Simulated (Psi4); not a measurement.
**CH3O (hydroxymethyl radical): levels of theory compared**

Aim: a comparison of 6 runs (UHF/cc-pV(D+d)Z, UHF-D4/aug-cc-pVTZ-DK, UPBE0/def2-SVP, UCCSD(T)/cc-pwCVDZ) of CH3O (hydroxymethyl radical). 

Program for the calculation: Psi4 1.11.

### 1 The structure to begin with

The species is CH3O (5 atoms), typed as a doublet with charge 0. SMILES: `[CH2]O`. Geometry: relaxed at PBE0-D4/def2-TZVP.

Bond lengths: C1–O2 1.357 Å, C1–H3 1.080 Å, C1–H4 1.084 Å, O2–H5 0.960 Å. Angles: C1–O2–H5 109.6°, O2–C1–H3 113.9°, O2–C1–H4 119.2°, H3–C1–H4 121.2°.

### 2 A single-point energy at UHF/cc-pV(D+d)Z (DKH3) (run 1)

run.py reads:

```python
import psi4

psi4.set_memory(1600000000)
psi4.set_num_threads(1)
psi4.set_output_file('psi4.out', False)

molecule = psi4.geometry("""
0 2
C     -0.327200    -0.313600     0.020200
O      0.269400     0.900700     0.120200
H     -1.375200    -0.266500    -0.236200
H      0.274300    -1.179600    -0.230000
H      1.208500     0.785300     0.284400
""")

psi4.set_options({
    'basis': 'cc-pV(D+d)Z',
    'reference': 'uhf',
    'scf_type': 'pk',
    'relativistic': 'dkh',
    'dkh_order': 3,
})

energy_value, wavefunction = psi4.energy('scf', return_wfn=True)
print(f'scf energy: {energy_value:.10f} Eh')
```

Run with:

```sh
python run.py
```

psi4.out:

```text
Psi4 1.11 release

Relativistic analytic gradients are not implemented yet, re-routing to finite differences.

   => Loading Basis Set <=

    Name: CC-PV(D+D)Z
    Role: ORBITAL
    Keyword: BASIS

         ---------------------------------------------------------
                                   SCF
                              UHF Reference
                        1 Threads,   1525 MiB Core
         ---------------------------------------------------------

  ==> Geometry <==

    Molecular point group: c1
    Full point group: C1

    Geometry (in Angstrom), charge = 0, multiplicity = 2:

[... 95 lines left out ...]
   @UHF iter SAD:  -113.79321249335240   -1.13793e+02   0.00000e+00
[... 2 lines left out ...]
   @UHF iter   3:  -114.48414786789894   -8.15516e-03   9.64715e-04 ADIIS/DIIS
[... 2 lines left out ...]
   @UHF iter   6:  -114.48591044590796   -1.02703e-04   6.71786e-05 DIIS
[... 2 lines left out ...]
   @UHF iter   9:  -114.48592962171216   -1.62274e-07   2.65687e-06 DIIS
[... 5 lines left out ...]
   @Spin Contamination Metric:   1.075173458E-02
[... 2 lines left out ...]
   @S   Expected:                5.000000000E-01
[... 41 lines left out ...]
  @UHF Final Energy:  -114.48592964695524
[... 3 lines left out ...]
    Nuclear Repulsion Energy =             35.4444485259413966
    One-Electron Energy =                -226.4764691464353916
    Two-Electron Energy =                  76.5460909735387531
    Total Energy =                       -114.4859296469552419

  UHF NO Occupations:
  HONO-2 :    7  A 1.9988448
  HONO-1 :    8  A 1.9969193
  HONO-0 :    9  A 1.0000000
  LUNO+0 :   10  A 0.0030807
  LUNO+1 :   11  A 0.0011552
  LUNO+2 :   12  A 0.0007642
  LUNO+3 :   13  A 0.0003216

Computation Completed

Properties will be evaluated at   0.000000,   0.000000,   0.000000 [a0]

Properties computed using the SCF density matrix

 Multipole Moments:

 ------------------------------------------------------------------------------------
     Multipole            Electronic (a.u.)      Nuclear  (a.u.)        Total (a.u.)
 ------------------------------------------------------------------------------------

 L = 1.  Multiply by 2.5417464519 to convert [e a0] to [Debye]
 Dipole X            :          0.4126365            0.0575651            0.4702016
 Dipole Y            :          1.1023672           -1.5213435           -0.4189764
 Dipole Z            :          0.3004426           -0.3498463           -0.0494037
 Magnitude           :                                                    0.6317210

 ------------------------------------------------------------------------------------

	total time  =          1 seconds =       0.02 minutes
```

On the terminal:

```text
scf energy: -114.4859296470 Eh
```

It took 1.7 s on 1 thread of Intel Xeon Platinum 8488C (Sapphire Rapids), shared host; peak memory 0.21 GiB.

### 3 A single-point energy at UHF-D4/aug-cc-pVTZ-DK (DKH2, density fitting) (run 2)

ch3o.in reads:

```
memory 1.6 GB

molecule system {
  0 2
  C
  O 1 r2
  H 1 r3 2 a3
  H 1 r4 3 a4 2 d4
  H 2 r5 1 a5 3 d5

  r2 = 1.356634
  r3 = 1.079937
  a3 = 113.90508
  r4 = 1.083678
  a4 = 121.24353
  d4 = -153.31753
  r5 = 0.960306
  a5 = 109.57834
  d5 = -175.79813
  units angstrom
}

set globals {
  basis        aug-cc-pVTZ-DK
  reference    uhf
  relativistic dkh
  dkh_order    2
}

energy('hf-d4')
print_variables()
```

Run with:

```sh
psi4 -n 1 ch3o.in ch3o.out
```

ch3o.out:

```text
Psi4 1.11 release

Relativistic analytic gradients are not implemented yet, re-routing to finite differences.

   => Loading Basis Set <=

    Name: AUG-CC-PVTZ-DK
    Role: ORBITAL
    Keyword: BASIS

   => HF-D4(BJ,EEQ)ATM: Empirical Dispersion <=

        a1 =       0.449592
        a2 =       3.357436
       alp =      16.000000
        s6 =       1.000000
        s8 =       1.616798
        s9 =       1.000000
        ga =       3.000000
        gc =       2.000000
        wf =       6.000000

         ---------------------------------------------------------
                                   SCF
                              UHF Reference
                        1 Threads,   1525 MiB Core
         ---------------------------------------------------------

  ==> Geometry <==

    Molecular point group: c1
    Full point group: C1

    Geometry (in Angstrom), charge = 0, multiplicity = 2:

[... 104 lines left out ...]
   @DF-UHF iter   2:  -114.52220598265697   -4.99480e-02   1.19522e-03 DIIS/ADIIS
[... 3 lines left out ...]
   @DF-UHF iter   6:  -114.53733703188458   -1.30275e-04   2.23708e-05 DIIS
[... 3 lines left out ...]
  Energy and wave function converged.
[... 6 lines left out ...]
   @S   Expected:                5.000000000E-01
[... 44 lines left out ...]
    Nuclear Repulsion Energy =             35.4444494887913706
[... 26 lines left out ...]
 Dipole X            :         -0.2191539            0.4080288            0.1888750
[... 25 lines left out ...]
  "SCF TOTAL ENERGY"                              =>    -114.537370042045
[... 2 lines left out ...]
  Array Variable Map:
  ----------------------------------------------------------------------------
  "CURRENT DIPOLE"                                =>       0.188874958387 ... -0.159473970894 1 by 3
  "SCF DIPOLE"                                    =>       0.188874958387 ... -0.159473970894 1 by 3
  "SCF TOTAL ENERGIES"                            =>    -113.773458053416 ... -114.537370042045 1 by 10

    Psi4 run time: 0:00:03.42
```

Wall time 4.8 s (1 thread of Intel Xeon Platinum 8488C (Sapphire Rapids), shared host); peak memory 0.26 GiB.

Run 3 isn't shown in full; the table further down has it.

### 4 The energy at UPBE0/def2-SVP (run 4)

job.dat reads:

```
memory 1.6 GB

molecule system {
  0 2
  C     -0.61831839    -0.59261811     0.03817247
  O      0.50909222     1.70207632     0.22714508
  H     -2.59875137    -0.50361201    -0.44635331
  H      0.51835188    -2.22912094    -0.43463701
  H      2.28373402     1.48400193     0.53743811
  units bohr
  symmetry c1
}

set globals {
  basis                def2-SVP
  reference            uks
  puream               true
  e_convergence        1e-09
  d_convergence        1e-08
  scf_type             pk
  dft_radial_points    99
  dft_spherical_points 590
  maxiter              200
}

e_tot = energy('pbe0')
```

Run with:

```sh
psi4 -i job.dat -o job.out -n 1
```

job.out:

```text
Psi4 1.11 release

   => Loading Basis Set <=

    Name: DEF2-SVP
    Role: ORBITAL
    Keyword: BASIS

         ---------------------------------------------------------
                                   SCF
                              UKS Reference
                        1 Threads,   1525 MiB Core
         ---------------------------------------------------------

  ==> Geometry <==

    Molecular point group: c1
    Full point group: C1

    Geometry (in Bohr), charge = 0, multiplicity = 2:

[... 137 lines left out ...]
                        Total Energy        Delta E     RMS |[F,P]|
[... 4 lines left out ...]
   @UKS iter   3:  -114.83942962169044   -1.05398e-01   1.73595e-03 DIIS/ADIIS
[... 3 lines left out ...]
   @UKS iter   7:  -114.84176527174395   -1.18798e-06   4.41931e-06 DIIS
[... 3 lines left out ...]
   @UKS iter  11:  -114.84176530871454   -5.05906e-12   1.36688e-08 DIIS
[... 11 lines left out ...]
   @S^2 Expected:                7.500000000E-01
[... 36 lines left out ...]
    Final Occupation by Irrep:
[... 12 lines left out ...]
    Two-Electron Energy =                  87.4088922812874642
[... 3 lines left out ...]
    Total Energy =                       -114.8417653087150256
[... 1 line left out ...]
  UHF NO Occupations:
  HONO-2 :    7  A 1.9995662
  HONO-1 :    8  A 1.9989631
  HONO-0 :    9  A 1.0000000
  LUNO+0 :   10  A 0.0010369
  LUNO+1 :   11  A 0.0004338
  LUNO+2 :   12  A 0.0002056
  LUNO+3 :   13  A 0.0000981

Computation Completed

Properties will be evaluated at   0.000000,   0.000000,   0.000000 [a0]

Properties computed using the SCF density matrix

 Multipole Moments:

 ------------------------------------------------------------------------------------
     Multipole            Electronic (a.u.)      Nuclear  (a.u.)        Total (a.u.)
 ------------------------------------------------------------------------------------

 L = 1.  Multiply by 2.5417464519 to convert [e a0] to [Debye]
 Dipole X            :          0.4806239            0.0575651            0.5381889
 Dipole Y            :          1.2338897           -1.5213435           -0.2874538
 Dipole Z            :          0.2871990           -0.3498463           -0.0626472
 Magnitude           :                                                    0.6133529

 ------------------------------------------------------------------------------------

	total time  =          8 seconds =       0.13 minutes

    Psi4 run time: 0:00:07.84
```

Run time: 9 s. Hardware: 1 thread of Intel Xeon Platinum 8488C (Sapphire Rapids), shared host; peak memory 0.56 GiB.

Run 5 isn't shown in full; the table further down has it.

### 5 A single-point energy at UCCSD(T)/cc-pwCVDZ (density fitting) (run 6)

ch3o.xyz reads:

```xyz
5
CH3O
C     -0.327200    -0.313600     0.020200
O      0.269400     0.900700     0.120200
H     -1.375200    -0.266500    -0.236200
H      0.274300    -1.179600    -0.230000
H      1.208500     0.785300     0.284400
```

ch3o.py reads:

```python
import psi4

psi4.set_memory(1600000000)
psi4.set_num_threads(1)
psi4.set_output_file('psi4.out', False)

with open('ch3o.xyz') as f:
    atoms = ''.join(f.readlines()[2:])
mol = psi4.geometry('0 2\n' + atoms + '')

psi4.set_options(dict(basis='cc-pwCVDZ', reference='uhf', scf_type='df', freeze_core=True))

e_tot, wfn = psi4.energy('ccsd(t)', return_wfn=True)
print(f'ccsd(t) energy: {e_tot:.10f} Eh')
for k, v in sorted(psi4.core.scalar_variables().items()):
    print(f'{k:45s} {v:18.10f}')
```

Run with:

```sh
python ch3o.py
```

psi4.out:

```text
Psi4 1.11 release

   => Loading Basis Set <=

    Name: CC-PWCVDZ
    Role: ORBITAL
    Keyword: BASIS

         ---------------------------------------------------------
                                   SCF
                              UHF Reference
                        1 Threads,   1525 MiB Core
         ---------------------------------------------------------

  ==> Geometry <==

    Molecular point group: c1
    Full point group: C1

    Geometry (in Angstrom), charge = 0, multiplicity = 2:

[... 92 lines left out ...]
                           Total Energy        Delta E     RMS |[F,P]|
[... 6 lines left out ...]
   @DF-UHF iter   5:  -114.42434841891045   -2.93712e-04   1.43492e-04 ADIIS/DIIS
[... 5 lines left out ...]
   @DF-UHF iter  11:  -114.42447463141902   -2.91359e-09   2.29269e-07 DIIS
[... 8 lines left out ...]
   @Spin Contamination Metric:   1.078837836E-02
[... 44 lines left out ...]
  @DF-UHF Final Energy:  -114.42447463168439
[... 31 lines left out ...]
 Dipole Y            :          1.0998385           -1.5213435           -0.4215051
[... 135 lines left out ...]
	One-electron energy          =    -79.16670873992183
[... 24 lines left out ...]
    R_Convergence   =     1.0e-07
[... 97 lines left out ...]
    MP2 correlation energy                    =   -0.318013211686689
[... 6 lines left out ...]
      * CCSD total energy                     = -114.764877133862029
[... 1 line left out ...]
            **************************
            *                        *
            *        CCTRIPLES       *
            *                        *
            **************************

    Wave function   =    CCSD_T
    Reference wfn   =      UHF

    Nuclear Rep. energy (wfn)                =   35.444448525941397
    SCF energy          (wfn)                = -114.424474631684390
    Reference energy    (file100)            = -114.424585547920458
    CCSD energy         (file100)            =   -0.340291585941571
    Total CCSD energy   (file100)            = -114.764877133862029

    Number of ijk index combinations:
    Spin Case AAA:                                  35
    Spin Case BBB:                                  20
    Spin Case AAB:                                 126
    Spin Case ABB:                                 105
    AAA (T) energy                             =   -0.000185945970072
    BBB (T) energy                             =   -0.000193913939460
    AAB (T) energy                             =   -0.004068820425152
    ABB (T) energy                             =   -0.003542602437378
    (T) energy                                   =   -0.007991282772062
      * CCSD(T) total energy                     = -114.772868416634097
```

Wall time 11 s (1 thread of Intel Xeon Platinum 8488C (Sapphire Rapids), shared host); peak memory 0.25 GiB.

### 6 Overview of the runs

| run | level | integrals | integral approximation | symmetry | energy (Eh) | dipole moment (D) | HOMO energy (eV) | LUMO energy (eV) | wall time |
| --- | --- | --- | --- | --- | --- | --- | --- | --- | --- |
| 1 | UHF/cc-pV(D+d)Z (DKH3) | pk | none | auto | -114.485930 | 1.61 | -8.95 | 4.82 | 1.7 s |
| 2 | UHF-D4/aug-cc-pVTZ-DK (DKH2, density fitting) | df | program's default | auto | -114.537370 | 1.58 | -9.15 | 0.75 | 4.8 s |
| 3 | UHF-D4/aug-cc-pVTZ-DK (density fitting) | df | program's default | auto | -114.465913 | 1.58 | -9.15 | 0.75 | 4.8 s |
| 4 | UPBE0/def2-SVP | pk | none | c1 | -114.841765 | 1.56 | -4.97 | -0.10 | 9 s |
| 5 | UCCSD(T)/cc-pwCVDZ (DKH3, density fitting) | df | program's default | auto | -114.835347 | – | -8.96 | 4.81 | 10 s |
| 6 | UCCSD(T)/cc-pwCVDZ (density fitting) | df | program's default | auto | -114.772868 | – | -8.97 | 4.80 | 11 s |

### 7 What came out

| quantity | value |
| --- | --- |
| run 6: total energy | -114.77287 Eh |
| run 6: HOMO energy (Hartree–Fock orbitals) (highest over α and β) | -8.97 eV |
| run 6: LUMO energy (Hartree–Fock orbitals) (lowest over α and β) | 4.80 eV |
| run 6: correlation energy (2 core orbitals frozen) | -348.3 mEh |
| run 6: (T) correction | -7.99 mEh |
| run 6: ⟨S²⟩ | 0.761 |
| run 6: T1 diagnostic | 0.023 |

**Reading.** Among the runs that give it from their own density at one geometry, the dipole moment runs from 1.56 D (UPBE0/def2-SVP) to 1.61 D (UHF/cc-pV(D+d)Z). Basis or surroundings differ between these two runs. All runs together took 41 s, the longest 11 s.
